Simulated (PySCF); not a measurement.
Calibrating a computed gas-phase basicity (−ΔG)

Computed at ωB97X-D3(BJ)/def2-TZVP // PBE0-D3(BJ)/def2-SVP with PySCF (density fitting, grid level 2). Zero-point and thermal terms (298.15 K, 1 bar) come from unscaled PBE0-D3(BJ)/def2-SVP harmonic frequencies, with soft modes damped to free rotors in the entropy.

```
                                molecule  computed / kJ/mol  measured / kJ/mol
                oxirane, `C1CO1` (C2H4O)                746                745
                           `CCO` (C2H6O)                755                745
             1-butanol, `CCCCO` (C4H10O)                766                  ?
           dimethyl ether, `COC` (C2H6O)                769                764
ethylene carbonate, `O=C1OCCO1` (C3H4O3)                797                784
     methyl acetate, `COC(C)=O` (C3H6O2)                801                791
```

**Question.** Fit a straight line to the complete rows and predict the measured value of 1-butanol, `CCCCO` (C4H10O).

**Answer.** measured = 101.1 + 0.8593·computed (5 points, rms 3 kJ/mol, correlation 0.988). At 766 this gives 759 kJ/mol; the measured value is 759 kJ/mol, so the fit is off by 0.

Measured values: NIST Chemistry WebBook, evaluated or the median of agreeing entries.

(1-butanol) Structures, frequencies and single points took 12 min of wall time on 1 thread of Arm Neoverse V2 (shared host), launched as `OMP_NUM_THREADS=1 python redox_run.py task.json out`.
